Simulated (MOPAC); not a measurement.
# C4H5NS (SMILES Cc1cscn1): PM6-D3

Aim: the vertical ionisation energy of C4H5NS at PM6-D3, from 2 runs. 

The calculation is run with MOPAC 23.2.5.

1 further run of the same task is left out (set aside as unsound or not needed).

### Step 1. Starting point

C4H5NS has 11 atoms, charge 0, and is taken as a singlet. As SMILES, `Cc1cscn1`. Geometry: optimised at PM6-D3.

Bond lengths: C1–C2 1.481 Å, C2–C3 1.369 Å, C3–S4 1.734 Å, S4–C5 1.775 Å, C2–N6 1.424 Å, C5–N6 1.309 Å, C1–H7 1.097 Å, C1–H8 1.103 Å, C1–H9 1.103 Å, C3–H10 1.075 Å, C5–H11 1.083 Å. Some angles: C1–C2–C3 127.4°, C1–C2–N6 117.9°, C3–C2–N6 114.7°, C2–C3–S4 110.0°, C3–S4–C5 90.4°, S4–C5–N6 112.7°, C2–N6–C5 112.1°, C2–C1–H7 112.5°, C2–C1–H8 110.9°, C2–C1–H9 110.9°.

### Step 2. Vibrational wavenumbers at PM6-D3

Contents of run.mop:

```
PM6-D3 SINGLET THERMO(200,600,200) FORCE THREADS=1 AUX(PRECISION=6)
job C4H5NS

C     -0.159013 +1    -0.668634 +1     1.521868 +1
C      0.024970 +1    -0.080018 +1     0.175182 +1
C      1.203462 +1     0.108306 +1    -0.495121 +1
S      0.898228 +1     0.833679 +1    -2.040008 +1
C     -0.844445 +1     0.849620 +1    -1.702087 +1
N     -1.136277 +1     0.348901 +1    -0.528634 +1
H      0.790108 +1    -0.973186 +1     1.980981 +1
H     -0.815330 +1    -1.554084 +1     1.478918 +1
H     -0.650931 +1     0.047608 +1     2.201299 +1
H      2.198164 +1    -0.134989 +1    -0.168285 +1
H     -1.556676 +1     1.240926 +1    -2.418224 +1
```

Started as:

```
$ mopac run.mop
```

run.out:

```text
MOPAC v23.2.5
PM6-D3 CALCULATION RESULTS
[...]
           Empirical Formula: C4 H5 N S  =    11 atoms
      MOLECULAR POINT GROUP   :   Cs
[...]
 DIPOLE           X         Y         Z       TOTAL
 POINT-CHG.    -0.380     0.335    -0.001     0.506
 HYBRID         0.294     0.865    -0.000     0.914
 SUM           -0.085     1.200    -0.001     1.203
          GRADIENT NORM =   0.07609
[...]
         ENERGY IS NOT MEANINGFULL. ZERO POINT ENERGY PRINTED
[...]
 FREQUENCY           -77.13         C  1 -- H  9         +33.3% (-99.9%)      0.1%
[...]
 FREQUENCY           205.91         C  1 -- C  2         +24.5% (228.4%)      0.0%
[...]
 FREQUENCY          2694.51         C  1 -- H  7         +62.4% ( 81.4%)     99.5%
[...]
 FREQUENCY          2736.66         C  5 -- H 11         +95.1% ( 99.5%)     99.9%
[...]
 FREQUENCY          2771.59         C  3 -- H 10         +86.7% ( 93.8%)    100.0%
[...]
 FREQUENCY          2783.33         C  1 -- H  7         +32.6% ( 55.3%)     96.0%
[...]
   TEMP. (K)   PARTITION FUNCTION   H.O.F.    ENTHALPY  HEAT CAPACITY ENTROPY
                                   KCAL/MOL   CAL/MOLE    CAL/K/MOL  CAL/K/MOL
 298.00  VIB.     0.1041D+02                  1913.7467    14.9197    11.0772
         ROT.     0.1511D+06                   888.2803     2.9808    26.6796
         INT.     0.1573D+07                  2802.0270    17.9005    37.7569
         TRA.     0.9545D+27                  1480.4672     4.9680    39.6903
         TOT.                       27.952    4282.4942    22.8685    77.4472
 200.00  VIB.     0.3826D+01                   757.9518     8.7403     6.4561
         ROT.     0.8308D+05                   596.1613     2.9808    25.4910
[...]
           FORCE CONSTANT IN CARTESIAN COORDINATES (Millidynes/A)
    ATOM   CHEMICAL       X               Y               Z
   NUMBER   SYMBOL  FORCE CONSTANT  FORCE CONSTANT  FORCE CONSTANT
      1       C        7.777565        6.485683        5.911525
      2       C       12.189709        9.356134        2.554033
      3       C        6.251026       10.782408        1.593998
      4       S        4.592059        3.677929        0.445399
      5       C       11.274145        5.451730        1.684617
      6       N       11.061927        6.707646        1.089217
      7       H        1.296283        3.569225        0.507123
      8       H        1.187298        1.311547        2.776206
      9       H        1.187867        1.310746        2.776437
     10       H        0.898894        4.065306        0.318223
[...]
 * JOB ENDED NORMALLY *
[...]
```

Wall time 0.4 s (1 thread of Arm Neoverse N1, shared host).

### Step 3. The doublet cation: a single-point energy at PM6-D3

Contents of job.mop:

```
PM6-D3 1SCF CHARGE=1 DOUBLET DISP AUX(PRECISION=9) THREADS=1
C4H5NS

C     -0.159013 1    -0.668634 1     1.521868 1
C      0.024970 1    -0.080018 1     0.175182 1
C      1.203462 1     0.108306 1    -0.495121 1
S      0.898228 1     0.833679 1    -2.040008 1
C     -0.844445 1     0.849620 1    -1.702087 1
N     -1.136277 1     0.348901 1    -0.528634 1
H      0.790108 1    -0.973186 1     1.980981 1
H     -0.815330 1    -1.554084 1     1.478918 1
H     -0.650931 1     0.047608 1     2.201299 1
H      2.198164 1    -0.134989 1    -0.168285 1
H     -1.556676 1     1.240926 1    -2.418224 1
```

Started as:

```
$ mopac job.mop
```

job.out (excerpt; [...] marks lines left out):

```text
MOPAC v23.2.5
PM6-D3 CALCULATION RESULTS
[...]
           Empirical Formula: C4 H5 N S  =    11 atoms
      MOLECULAR POINT GROUP   :   Cs
[...]
     SCF FIELD WAS ACHIEVED
[...]
                              SUM =        234.12549 KCAL/MOL = FINAL HEAT OF FORMATION
          TOTAL ENERGY            =       -902.22963 EV
          ELECTRONIC ENERGY       =      -3492.06150 EV
          CORE-CORE REPULSION     =       2589.83187 EV
          COSMO AREA              =        129.61 SQUARE ANGSTROMS
          COSMO VOLUME            =        119.65 CUBIC ANGSTROMS
          IONIZATION POTENTIAL    =         15.384421 EV
          ALPHA SOMO LUMO (EV)    =        -15.384 -6.318
          BETA  SOMO LUMO (EV)    =        -15.592 -8.582
          NO. OF ALPHA ELECTRONS  =         16
          NO. OF BETA  ELECTRONS  =         15
          MOLECULAR WEIGHT        =         99.1502         POINT GROUP:  Cs
[...]
                             CARTESIAN COORDINATES
   1    C       -0.159013000    -0.668634000     1.521868000
[...]
              NET ATOMIC CHARGES AND DIPOLE CONTRIBUTIONS
  ATOM NO.   TYPE          CHARGE      No. of ELECS.   s-Pop       p-Pop       d-Pop
    1          C          -0.518991        4.5190     1.08967     3.42932
    2          C           0.404414        3.5956     1.12227     2.47331
    3          C          -0.475949        4.4759     1.16000     3.31595
    4          S           0.687176        5.3128     1.90389     3.23251     0.17643
    5          C          -0.077806        4.0778     1.18792     2.88989
    6          N          -0.206202        5.2062     1.71338     3.49282
    7          H           0.210104        0.7899     0.78990
    8          H           0.235376        0.7646     0.76462
    9          H           0.235431        0.7646     0.76457
   10          H           0.258462        0.7415     0.74154
   11          H           0.247986        0.7520     0.75201
 DIPOLE           X         Y         Z       TOTAL
 POINT-CHG.     1.360     0.391    -1.156     1.828
 HYBRID         0.806     0.152    -0.510     0.966
 SUM            2.167     0.544    -1.667     2.787
[...]
                    (S**2)  =    0.799146
[...]
 * JOB ENDED NORMALLY *
[...]
```

Wall time 0.06 s (1 thread of Arm Neoverse N1, shared host).

### Step 4. Outcome

Level: PM6-D3.

```
                                          quantity                 value
                  run 2, PM6-D3: heat of formation         28.0 kcal/mol
         run 2, PM6-D3: lowest harmonic wavenumber  77i cm⁻¹ (imaginary)
        run 2, PM6-D3: highest harmonic wavenumber             2783 cm⁻¹
                      doublet cation: total energy          -33.15633 Eh
        doublet cation: HOMO energy (over α and β)             -15.38 eV
        doublet cation: LUMO energy (over α and β)              -8.58 eV
                 doublet cation: dispersion energy          -6.90 kJ/mol
                 doublet cation: heat of formation        234.1 kcal/mol
                              doublet cation: ⟨S²⟩                 0.799
vertical ionisation energy (to the doublet cation)              8.941 eV
```

What this shows: Removing an electron at fixed nuclei costs 8.94 eV (206 kcal/mol). 1 mode is imaginary (lowest 77i cm⁻¹): a first-order saddle point.
